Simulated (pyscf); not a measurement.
PySCF, gas phase, ωB97X-D3(BJ)/def2-SVP geometries. Correlated levels are frozen-core, on RHF or UHF. ΔMP2 is the change of the MP2 total energy from the triple- to the quadruple-zeta basis.

How much does it cost (ΔH, 298 K, CCSD(T)/def2-TZVPP + ΔMP2(QZVPP)) to split :HC–SiH₂–CH₃ (SMILES [CH][SiH2]C) [singlet] at its H–Si bond into [HC=SiH–CH₃]• + H•?

H–Si to [HC=SiH–CH₃]• + H•: 1.87 eV. This starts from the singlet carbene, whereas silylcarbenes have triplet ground states, from which the same split costs more. In the singlet's minimum the methyl group leans strongly towards the carbene carbon. [HC=SiH–CH₃]• is drawn with a C=Si double bond and the spin on the former carbene carbon, not on the silicon that lost H; how far it spreads was not checked. :HC–SiH₂–CH₃ [singlet] may be a fragile minimum: a first optimisation, from another start, lost the drawn bonds. :HC–SiH₂–CH₃ [singlet] lies 3.23 eV over its isomer H₂C=CH–SiH₃ (electronic energy, ωB97M-D3(BJ)/def2-TZVP). [HC=SiH–CH₃]• lies 1.16 eV over its isomer H₂C=CH–SiH₂• (electronic energy, ωB97M-D3(BJ)/def2-TZVP). The CCSD(T) − MP2 part came from the unnamed code, without density fitting, on the same reference. A UHF reference is spin-contaminated (<S²> up to 1.05), which harms MP2 most.
